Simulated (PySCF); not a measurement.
HLi, charge +1, doublet, at the geometry of the source list (a state made from the parent by changing its charge; the spin is typed, not shown lowest).

The PySCF input:
```python
from pyscf import gto, scf

mol = gto.M(
    atom='''
Li    0.00000000    0.00000000    0.82000000
H     0.00000000    0.00000000   -0.82000000
''',
    basis='cc-pvtz',
    charge=1,
    spin=1,
    verbose=4,
    symmetry=True,
)

mf = scf.UHF(mol)
mf.kernel()
mf.analyze()
```

**Question.** What does this run give for the nuclear repulsion energy, total energy, HOMO energy, <S^2>, number of basis functions?

**Answer.** 
| Property | Value |
|---|---|
| nuclear repulsion energy | 0.9680 Eh |
| total energy | -7.7318 Eh |
| HOMO energy | -22.26 eV |
| <S^2> | 0.750 |
| number of basis functions | 44 |

These values belong to the state on which the SCF converged, which isn't shown to be the lowest.
